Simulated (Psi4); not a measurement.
# BH3 (borane) at CCSD(T)/def2-TZVPPD, part 2 of 2

Psi4 1.11.

## 3. The distorted shape, same level

run.py

```python
import psi4

psi4.set_memory('1600 MB')
psi4.set_num_threads(1)
psi4.core.set_output_file('run.log', False)

molecule = psi4.geometry("""
0 1
B      0.158940     0.563211    -0.029148
H      1.127240     0.960011     0.544752
H     -0.276200    -1.171800     0.043000
H     -0.519360     1.323211    -0.650948
units angstrom
symmetry c1
""")

options = {'basis': 'def2-TZVPPD', 'puream': True, 'e_convergence': 1e-09, 'd_convergence': 1e-08, 'scf_type': 'pk', 'num_frozen_docc': 1}
psi4.set_options(options)

e = psi4.energy("ccsd(t)", molecule=molecule)
print(f'ccsd(t) energy: {e:.10f} Eh')
```

Command:

```sh
python run.py
```

run.log:

```text
=> Loading Basis Set <=

    Name: DEF2-TZVPPD
    Role: ORBITAL
    Keyword: BASIS

         ---------------------------------------------------------
                                   SCF
                              RHF Reference
                        1 Threads,   1525 MiB Core
         ---------------------------------------------------------

  ==> Geometry <==

    Molecular point group: c1
    Full point group: C1

    Geometry (in Angstrom), charge = 0, multiplicity = 1:

       Center              X                  Y                   Z               Mass
    ------------   -----------------  -----------------  -----------------  -----------------
         B            0.010423859023     0.041526732461    -0.001741475359    11.009305360000
         H            0.978723859023     0.438326732461     0.572158524641     1.007825032230
         H           -0.424716140977    -1.693484267539     0.070406524641     1.007825032230
         H           -0.667876140977     0.801526732461    -0.623541475359     1.007825032230

  Running in c1 symmetry.

  Rotational constants: A =      7.82921  B =      4.29823  C =      2.77485 [cm^-1]
  Rotational constants: A = 234713.94109  B = 128857.77809  C =  83187.76054 [MHz]
  Nuclear repulsion =    6.574802654376959

  Charge       = 0
  Multiplicity = 1
  Electrons    = 8
  Nalpha       = 4
  Nbeta        = 4

  ==> Algorithm <==

  SCF Algorithm Type is PK.
  DIIS enabled.
  MOM disabled.
  Fractional occupation disabled.
  Guess Type is SAD.
  Energy threshold   = 1.00e-09
  Density threshold  = 1.00e-08
  Integral threshold = 1.00e-12

  ==> Primary Basis <==

  Basis Set: DEF2-TZVPPD
    Blend: DEF2-TZVPPD
    Number of shells: 34
    Number of basis functions: 88
    Number of Cartesian functions: 97
    Spherical Harmonics?: true
    Max angular momentum: 3

  ==> Integral Setup <==

  Using in-core PK algorithm.
   Calculation information:
      Number of atoms:                   4
      Number of AO shells:              34
      Number of primitives:             49
      Number of atomic orbitals:        97
      Number of basis functions:        88

      Integral cutoff                 1.00e-12
      Number of threads:                 1

  Performing in-core PK
  Using 15338972 doubles for integral storage.
  We computed 177276 shell quartets total.
  Whereas there are 177310 unique shell quartets.

  ==> DiskJK: Disk-Based J/K Matrices <==

    J tasked:                  Yes
    K tasked:                  Yes
    wK tasked:                  No
    Memory [MiB]:             1144
    Schwarz Cutoff:          1E-12

  Minimum eigenvalue in the overlap matrix is 4.3930772351E-04.
  Reciprocal condition number of the overlap matrix is 6.3912658123E-05.
    Using symmetric orthogonalization.

  ==> Pre-Iterations <==

  SCF Guess: Superposition of Atomic Densities via on-the-fly atomic UHF (no occupation information).

   -------------------------
    Irrep   Nso     Nmo
   -------------------------
     A         88      88
   -------------------------
    Total      88      88
   -------------------------

  ==> Iterations <==

                        Total Energy        Delta E     RMS |[F,P]|

   @RHF iter SAD:   -25.53050180150191   -2.55305e+01   0.00000e+00
   @RHF iter   1:   -26.31843306288819   -7.87931e-01   9.15978e-04 ADIIS/DIIS
   @RHF iter   2:   -26.32588027390477   -7.44721e-03   2.61580e-04 ADIIS/DIIS
   @RHF iter   3:   -26.32669835682835   -8.18083e-04   4.17568e-05 DIIS
   @RHF iter   4:   -26.32672461247494   -2.62556e-05   9.96022e-06 DIIS
   @RHF iter   5:   -26.32672586959788   -1.25712e-06   1.62198e-06 DIIS
   @RHF iter   6:   -26.32672591052944   -4.09316e-08   3.34610e-07 DIIS
   @RHF iter   7:   -26.32672591225438   -1.72494e-09   3.89164e-08 DIIS
   @RHF iter   8:   -26.32672591227603   -2.16538e-11   4.74506e-09 DIIS
  Energy and wave function converged.

  ==> Post-Iterations <==

    Orbital Energies [Eh]
    ---------------------

    Doubly Occupied:

       1A     -7.679218     2A     -0.696944     3A     -0.523274
       4A     -0.407198

    Virtual:

       5A      0.042202     6A      0.048807     7A      0.119503
       8A      0.135570     9A      0.145712    10A      0.155164
      11A      0.158963    12A      0.173126    13A      0.175121
      14A      0.220648    15A      0.247094    16A      0.260874
      17A      0.324324    18A      0.330584    19A      0.337766
      20A      0.338339    21A      0.362400    22A      0.367184
      23A      0.386399    24A      0.396680    25A      0.407629
      26A      0.478721    27A      0.486558    28A      0.651307
      29A      0.663861    30A      0.671250    31A      0.684219
      32A      0.719637    33A      0.797976    34A      0.961120
      35A      0.978144    36A      1.086903    37A      1.088169
      38A      1.130523    39A      1.163712    40A      1.172827
      41A      1.226521    42A      1.237970    43A      1.261651
      44A      1.319622    45A      1.412856    46A      1.460203
      47A      1.681599    48A      1.711820    49A      1.993355
      50A      2.115436    51A      2.135425    52A      2.141811
      53A      2.179928    54A      2.241129    55A      2.244455
      56A      2.275378    57A      2.350235    58A      2.421027
      59A      2.684112    60A      2.699184    61A      3.148268
      62A      3.242494    63A      3.343457    64A      3.500998
      65A      3.577826    66A      3.631020    67A      3.651826
      68A      3.719825    69A      3.751493    70A      3.868158
      71A      3.973163    72A      4.177360    73A      4.234278
      74A      4.242125    75A      4.278955    76A      4.282787
      77A      4.299704    78A      4.396526    79A      4.444942
      80A      4.564256    81A      4.642281    82A      4.678750
      83A      4.714888    84A      4.916699    85A      5.032818
      86A      5.198699    87A      5.323025    88A     15.425437

    Final Occupation by Irrep:
              A
    DOCC [     4 ]
    NA   [     4 ]
    NB   [     4 ]

  @RHF Final Energy:   -26.32672591227603

   => Energetics <=

    Nuclear Repulsion Energy =              6.5748026543769589
    One-Electron Energy =                 -47.1897878868231118
    Two-Electron Energy =                  14.2882593201701198
    Total Energy =                        -26.3267259122760322

Computation Completed

Properties will be evaluated at   0.000000,   0.000000,   0.000000 [a0]

Properties computed using the SCF density matrix

 Multipole Moments:

 ------------------------------------------------------------------------------------
     Multipole            Electronic (a.u.)      Nuclear  (a.u.)        Total (a.u.)
 ------------------------------------------------------------------------------------

 L = 1.  Multiply by 2.5417464519 to convert [e a0] to [Debye]
 Dipole X            :          0.2303826           -0.1166889            0.1136937
 Dipole Y            :          0.9181330           -0.4648672            0.4532658
 Dipole Z            :         -0.0383888            0.0194948           -0.0188940
 Magnitude           :                                                    0.4676891

 ------------------------------------------------------------------------------------

	total time  =          1 seconds =       0.02 minutes
 MINTS: Wrapper to libmints.

   Calculation information:
      Number of threads:                 1
      Number of atoms:                   4
      Number of AO shells:              34
      Number of SO shells:              34
      Number of primitives:             49
      Number of atomic orbitals:        97
      Number of basis functions:        88

      Number of irreps:                  1
      Integral cutoff                 1.00e-12
      Number of functions per irrep: [  88 ]

 OEINTS: Overlap, kinetic, potential, dipole, and quadrupole integrals
         stored in file 35.

      Computing two-electron integrals...done
      Computed 7414657 non-zero two-electron integrals.
        Stored in file 33.

	Wfn Parameters:
	--------------------
	Wavefunction         = CCSD_T
	Number of irreps     = 1
	Number of MOs        = 88
	Number of active MOs = 87
	AO-Basis             = NONE
	Semicanonical        = false
	Reference            = RHF
	Print Level          = 1

	IRREP	# MOs	# FZDC	# DOCC	# SOCC	# VIRT	# FZVR
	-----	-----	------	------	------	------	------
	 A	   88	    1	    3	    0	    84	    0
	Transforming integrals...
	IWL integrals will be deleted.
	(OO|OO)...
	Presorting SO-basis two-electron integrals.
	Sorting File: SO Ints (nn|nn) nbuckets = 1
	Constructing frozen core operators
	Starting first half-transformation.
	Sorting half-transformed integrals.
	First half integral transformation complete.
	Starting second half-transformation.
	Two-electron integral transformation complete.
	(OO|OV)...
	Starting second half-transformation.
	Two-electron integral transformation complete.
	(OO|VV)...
	Starting second half-transformation.
	Two-electron integral transformation complete.
	(OV|OO)...
	Starting first half-transformation.
	Sorting half-transformed integrals.
	First half integral transformation complete.
	Starting second half-transformation.
	Two-electron integral transformation complete.
	(OV|OV)...
	Starting second half-transformation.
	Two-electron integral transformation complete.
	(OV|VV)...
	Starting second half-transformation.
	Two-electron integral transformation complete.
	(VV|OO)...
	Starting first half-transformation.
	Sorting half-transformed integrals.
	First half integral transformation complete.
	Starting second half-transformation.
	Two-electron integral transformation complete.
	(VV|OV)...
	Starting second half-transformation.
	Two-electron integral transformation complete.
	(VV|VV)...
	Starting second half-transformation.
	Two-electron integral transformation complete.
	Frozen core energy     =    -24.35007519680067

	Size of irrep 0 of <ab|cd> integrals:     49.787 (MW) /    398.297 (MB)
	Total:                                    49.787 (MW) /    398.297 (MB)

	Size of irrep 0 of <ia|bc> integrals:      1.778 (MW) /     14.225 (MB)
	Total:                                     1.778 (MW) /     14.225 (MB)

	Size of irrep 0 of tijab amplitudes:       0.064 (MW) /      0.508 (MB)
	Total:                                     0.064 (MW) /      0.508 (MB)

	Nuclear Rep. energy          =      6.57480265437696
	SCF energy                   =    -26.32672591227603
	One-electron energy          =    -13.84807383965500
	Two-electron energy          =      5.29662046980233
	Reference energy             =    -26.32672591227639

	total time  =          4 seconds =       0.07 minutes
            **************************
            *                        *
            *        CCENERGY        *
            *                        *
            **************************

    Nuclear Rep. energy (wfn)     =    6.574802654376959
    SCF energy          (wfn)     =  -26.326725912276032
    Reference energy    (file100) =  -26.326725912276391

    Input parameters:
    -----------------
    Wave function   =     CCSD_T
    Reference wfn   =     RHF
    Brueckner       =     No
    Memory (Mbytes) =     1600.0
    Maxiter         =     50
    R_Convergence   =     1.0e-07
    E_Convergence   =     1.0e-09
    Restart         =     Yes
    DIIS            =     Yes
    AO Basis        =     NONE
    ABCD            =     NEW
    Cache Level     =     2
    Cache Type      =     LOW
    Print Level     =     1
    Num. of threads =     1
    # Amps to Print =     10
    Print MP2 Amps? =     No
    Analyze T2 Amps =     No
    Print Pair Ener =     No
    Local CC        =     No
    SCS-MP2         =     False
    SCSN-MP2        =     False
    SCS-CCSD        =     False

MP2 correlation energy -0.1153420990650861
                Solving CC Amplitude Equations
                ------------------------------
  Iter             Energy              RMS        T1Diag      D1Diag    New D1Diag    D2Diag
  ----     ---------------------    ---------   ----------  ----------  ----------   --------
     0        -0.115342099065086    0.000e+00    0.000000    0.000000    0.000000    0.140420
     1        -0.132768921302280    5.420e-02    0.007785    0.017551    0.017551    0.174438
     2        -0.141071118981050    2.264e-02    0.011971    0.027527    0.027527    0.199108
     3        -0.141389408811657    5.375e-03    0.013462    0.031263    0.031263    0.203940
     4        -0.141414543835202    1.645e-03    0.013882    0.032390    0.032390    0.205374
     5        -0.141413991560002    4.275e-04    0.014017    0.032762    0.032762    0.205509
     6        -0.141410677296539    1.025e-04    0.014042    0.032830    0.032830    0.205490
     7        -0.141411357718424    2.836e-05    0.014047    0.032844    0.032844    0.205487
     8        -0.141411785416976    7.159e-06    0.014048    0.032849    0.032849    0.205488
     9        -0.141411636294930    1.909e-06    0.014048    0.032849    0.032849    0.205487
    10        -0.141411639235917    5.999e-07    0.014049    0.032849    0.032849    0.205487
    11        -0.141411641232887    1.925e-07    0.014049    0.032849    0.032849    0.205487
    12        -0.141411648920499    6.695e-08    0.014049    0.032849    0.032849    0.205487
    13        -0.141411650168602    2.037e-08    0.014049    0.032849    0.032849    0.205487
    14        -0.141411650029830    9.024e-09    0.014049    0.032849    0.032849    0.205487
    15        -0.141411649844743    4.910e-09    0.014049    0.032849    0.032849    0.205487

    Iterations converged.

    Largest TIA Amplitudes:
              2   2         0.0156039946
              2   4         0.0130409643
              2   1         0.0103315183
              2  37         0.0097722904
              2   9         0.0087951667
              2  16         0.0079565973
              2  22        -0.0076529632
              2  20         0.0067022514
              2  28        -0.0062137895
              2  12        -0.0057627207

    Largest TIjAb Amplitudes:
      2   2   2   2        -0.0690910189
      2   2   2  11         0.0482528607
      2   2  11   2         0.0482528607
      2   2  11  11        -0.0407767729
      0   0   0   0        -0.0371455896
      2   2   2   9        -0.0346873016
      2   2   9   2        -0.0346873016
      2   2   2   4        -0.0266591450
      2   2   4   2        -0.0266591450
      0   0   0  10         0.0255744983

    SCF energy       (wfn)                    =  -26.326725912276032
    Reference energy (file100)                =  -26.326725912276391

    Opposite-spin MP2 correlation energy      =   -0.104656555023352
    Same-spin MP2 correlation energy          =   -0.010685544041734
    Singles MP2 correlation energy            =   -0.000000000000000
    MP2 correlation energy                    =   -0.115342099065086
      * MP2 total energy                      =  -26.442068011341476

    Opposite-spin CCSD correlation energy     =   -0.130100983887991
    Same-spin CCSD correlation energy         =   -0.011310665956752
    Singles CCSD correlation energy           =    0.000000000000000
    CCSD correlation energy                   =   -0.141411649844743
      * CCSD total energy                     =  -26.468137562121136

            **************************
            *                        *
            *        CCTRIPLES       *
            *                        *
            **************************

    Wave function   =    CCSD_T
    Reference wfn   =      RHF

    Nuclear Rep. energy (wfn)                =    6.574802654376959
    SCF energy          (wfn)                =  -26.326725912276032
    Reference energy    (file100)            =  -26.326725912276391
    CCSD energy         (file100)            =   -0.141411649844743
    Total CCSD energy   (file100)            =  -26.468137562121136

    Number of ijk index combinations:               10
    Approx. words needed per explicit thread:         2370816
    Number of threads for explicit ijk threading:    1

    MKL num_threads set to 1 for explicit threading.

    (T) energy                                =   -0.003345138527944
      * CCSD(T) total energy                  =  -26.471482700649076
```

Standard output:

```text
ccsd(t) energy: -26.4714827006 Eh
```

Wall time 9.6 s (1 thread of Intel Xeon 6975P-C (Granite Rapids), shared host); peak memory 0.96 GiB.

## 4. What came out

What follows sums up all 2 parts.

At CCSD(T)/def2-TZVPPD, 1 core orbital frozen:

```
                                                         quantity         value
                                        first shape: total energy  -26.53854 Eh
                 first shape: HOMO energy (Hartree–Fock orbitals)     -13.55 eV
                 first shape: LUMO energy (Hartree–Fock orbitals)       1.31 eV
               first shape: HOMO–LUMO gap (Hartree–Fock orbitals)      14.85 eV
          first shape: correlation energy (1 core orbital frozen)    -137.9 mEh
                                      first shape: (T) correction     -2.54 mEh
                                       first shape: T1 diagnostic         0.006
                                    distorted shape: total energy  -26.47148 Eh
             distorted shape: HOMO energy (Hartree–Fock orbitals)     -11.08 eV
             distorted shape: LUMO energy (Hartree–Fock orbitals)       1.15 eV
           distorted shape: HOMO–LUMO gap (Hartree–Fock orbitals)      12.23 eV
      distorted shape: correlation energy (1 core orbital frozen)    -144.8 mEh
                                  distorted shape: (T) correction     -3.35 mEh
                                   distorted shape: T1 diagnostic         0.014
energy change with the B1–H3 bond stretched from 1.193 to 1.790 Å      1.825 eV
```

In words: With the B1–H3 bond stretched from 1.193 to 1.790 Å the energy rises by 1.82 eV (176 kJ/mol). The first shape isn't relaxed at this level, so the change isn't measured from a minimum. The triples (first shape) make up 1.8 % of the correlation energy. The triples (distorted shape) make up 2.3 % of the correlation energy.
